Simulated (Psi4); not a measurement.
# PBE/may-cc-pVTZ (sweep point 7) run of OH− (hydroxide)

What is the vertical ionisation energy of OH− (hydroxide) at PBE/may-cc-pVTZ (sweep point 7)? 

The calculation is run with Psi4 1.11.

## Step 1: The structure to begin with

The species is OH− (2 atoms), meant as a singlet with charge -1. SMILES: `[OH-]`. Geometry: relaxed at PBE0-D4/def2-TZVPD.

Bond lengths: O1–H2 0.964 Å.

## Step 2: The energy at PBE/may-cc-pVTZ (sweep point 7)

The input, ho.in:

```
memory 1600 mb

molecule {
  -1 1
  O      0.411800    -0.131800     0.212500
  H     -0.411800     0.131800    -0.212500
  units angstrom
  symmetry c1
}

set basis may-cc-pVTZ
set reference rks
set puream true
set scf_type pk
set dft_radial_points 99
set dft_spherical_points 590

energy("pbe")
print_variables()
```

Started as:

```sh
$ psi4 ho.in ho.out -n 1
```

ho.out:

```text
[...]
  Running in c1 symmetry.
[...]
  Nuclear repulsion =    4.393567039872164
[...]
  Multiplicity = 1
[...]
  Nalpha       = 5
  Nbeta        = 5
[...]
    Number of basis functions: 48
[...]
   @RKS iter   1:   -75.33184442284021    1.45704e-02   2.13536e-02 DIIS/ADIIS
[...]
   @RKS iter   9:   -75.75353063771631   -9.94139e-09   5.17140e-07 DIIS
[...]
    Orbital Energies [Eh]
    ---------------------
    Doubly Occupied:
       1A    -18.406484     2A     -0.520541     3A     -0.053124
       4A      0.080901     5A      0.080901
[...]
  @RKS Final Energy:   -75.75353063771631
   => Energetics <=
    Nuclear Repulsion Energy =              4.3935670398721642
    One-Electron Energy =                -116.2147212938654093
    Two-Electron Energy =                  45.0901590460942003
    DFT Exchange-Correlation Energy =      -9.0225354298172658
    Empirical Dispersion Energy =           0.0000000000000000
    VV10 Nonlocal Energy =                  0.0000000000000000
    Total Energy =                        -75.7535306377163096
[...]
 Multipole Moments:
 ------------------------------------------------------------------------------------
     Multipole            Electronic (a.u.)      Nuclear  (a.u.)        Total (a.u.)
 ------------------------------------------------------------------------------------
 L = 1.  Multiply by 2.5417464519 to convert [e a0] to [Debye]
 Dipole X            :         -0.0000000           -0.0000000           -0.0000000
 Dipole Y            :         -0.0000000           -0.0000000           -0.0000000
 Dipole Z            :          0.3115249           -0.8494811           -0.5379562
 Magnitude           :                                                    0.5379562
[...]
```

Run time: 2.9 s. Hardware: 1 thread of Intel Xeon 6975P-C (Granite Rapids), shared host; peak memory 0.4 GiB.

## Step 3: Doublet neutral OH

The input, job.dat:

```
memory 1600 mb

molecule {
  0 2
  O      0.411800    -0.131800     0.212500
  H     -0.411800     0.131800    -0.212500
  units angstrom
  symmetry c1
}

set basis may-cc-pVTZ
set reference uks
set puream true
set scf_type pk
set dft_radial_points 99
set dft_spherical_points 590
set maxiter 150

energy('pbe')
print_variables()
```

Started as:

```sh
$ psi4 job.dat job.out -n 1
```

job.out:

```text
[...]
  Running in c1 symmetry.
[...]
  Nuclear repulsion =    4.393567039872164
[...]
  Multiplicity = 2
[...]
  Nalpha       = 5
  Nbeta        = 4
[...]
    Number of basis functions: 48
[...]
   @UKS iter   1:   -75.61172247351408   -2.65308e-01   9.17876e-03 DIIS/ADIIS
[...]
   @UKS iter   7:   -75.68170849761377   -2.78027e-08   6.55131e-07 DIIS
[...]
   @S^2 Observed:                7.521483276E-01
[...]
    Orbital Energies [Eh]
    ---------------------
    Alpha Occupied:
       1A    -18.831772     2A     -0.938130     3A     -0.430601
       4A     -0.367079     5A     -0.294011
    Alpha Virtual:
       6A      0.002724     7A      0.081095     8A      0.089310
       9A      0.089423    10A      0.150048    11A      0.475784
      12A      0.585044    13A      0.625783    14A      0.647900
      15A      0.682334    16A      0.710653    17A      0.955132
      18A      1.276458    19A      1.347920    20A      1.349002
      21A      1.661309    22A      1.701049    23A      1.895126
      24A      2.442470    25A      3.112536    26A      3.112726
[...]
  @UKS Final Energy:   -75.68170849761377
   => Energetics <=
    Nuclear Repulsion Energy =              4.3935670398721642
    One-Electron Energy =                -112.6364673718450149
    Two-Electron Energy =                  41.3553476413252099
    DFT Exchange-Correlation Energy =      -8.7941558069661294
    Empirical Dispersion Energy =           0.0000000000000000
    VV10 Nonlocal Energy =                  0.0000000000000000
    Total Energy =                        -75.6817084976137693
[...]
 Multipole Moments:
 ------------------------------------------------------------------------------------
     Multipole            Electronic (a.u.)      Nuclear  (a.u.)        Total (a.u.)
 ------------------------------------------------------------------------------------
 L = 1.  Multiply by 2.5417464519 to convert [e a0] to [Debye]
 Dipole X            :         -0.0000000           -0.0000000           -0.0000000
 Dipole Y            :          0.0000000           -0.0000000            0.0000000
 Dipole Z            :          0.1933249           -0.8494811           -0.6561562
 Magnitude           :                                                    0.6561562
[...]
```

Run time: 3.3 s. Hardware: 1 thread of Intel Xeon 6975P-C (Granite Rapids), shared host; peak memory 0.4 GiB.

## Step 4: Results

At PBE/may-cc-pVTZ (sweep point 7):

| quantity | value |
| --- | --- |
| singlet OH−: total energy | -75.75353 Eh |
| singlet OH−: HOMO energy | 2.20 eV |
| singlet OH−: LUMO energy | 6.56 eV |
| singlet OH−: HOMO–LUMO gap (to an unbound level, set by the basis) | 4.36 eV |
| doublet neutral OH: total energy | -75.68171 Eh |
| doublet neutral OH: dipole moment | 1.67 D |
| doublet neutral OH: HOMO energy (highest over α and β) | -7.38 eV |
| doublet neutral OH: LUMO energy (lowest over α and β) | -6.46 eV |
| doublet neutral OH: ⟨S²⟩ | 0.752 |
| vertical detachment energy (to the doublet neutral) | 1.954 eV |

Removing an electron at fixed nuclei costs 1.95 eV (45 kcal/mol). −ε(HOMO) before ionisation, -2.20 eV, is 4.16 eV below this ionisation energy. The HOMO (singlet OH−) lies at positive energy, 2.20 eV, as semi-local functionals often give for anions; only total energies tell whether the electron is bound.
